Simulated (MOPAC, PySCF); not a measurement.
C₄H₈, SMILES `C=CCC` (C–C–C–C torsion 120°), neutral singlet in the gas phase. 

Cartesian coordinates (Å):
```xyz
12

C     -1.8688    -0.6488     0.2440
C     -0.6204    -0.7138    -0.1964
C      0.2401     0.4605    -0.5236
C      1.5125     0.5015     0.3151
H     -2.4398    -1.5414     0.4717
H     -2.3666     0.3053     0.3902
H     -0.1573    -1.6917    -0.3249
H      0.5152     0.4179    -1.5847
H     -0.3330     1.3823    -0.3856
H      1.2750     0.5865     1.3779
H      2.1409     1.3506     0.0373
H      2.1022    -0.4089     0.1790
```
Charge 0, spin multiplicity 1.

All levels are single points at this geometry (PBE0-D3(BJ)/def2-TZVP); Pople sets use spherical d functions. Orbital energies aren't observables, and empty levels follow the basis.

PBE/6-31G* in PySCF gives gap (eV) = 5.79.

Estimate the gap (eV) from each of these levels: B3LYP-D3(BJ)/def2-TZVP in PySCF; M06-2X/def2-TZVP in PySCF; PBE-D3(BJ)/def2-TZVP in PySCF; B3LYP/6-31G* in PySCF; BP86/6-31G* in PySCF; M06-2X/6-31G* in PySCF; SVWN5/6-31G* in PySCF; HF/6-31G* in PySCF; HF/STO-3G in PySCF; AM1 in MOPAC; PM6 in MOPAC; PM7 in MOPAC.


```csv
level,gap (eV)
B3LYP-D3(BJ)/def2-TZVP in PySCF,7.29
M06-2X/def2-TZVP in PySCF,9.88
PBE-D3(BJ)/def2-TZVP in PySCF,5.60
B3LYP/6-31G* in PySCF,7.58
BP86/6-31G* in PySCF,5.79
M06-2X/6-31G* in PySCF,10.25
SVWN5/6-31G* in PySCF,5.73
HF/6-31G* in PySCF,14.73
HF/STO-3G in PySCF,17.20
AM1 in MOPAC,11.48
PM6 in MOPAC,11.42
PM7 in MOPAC,11.35
```
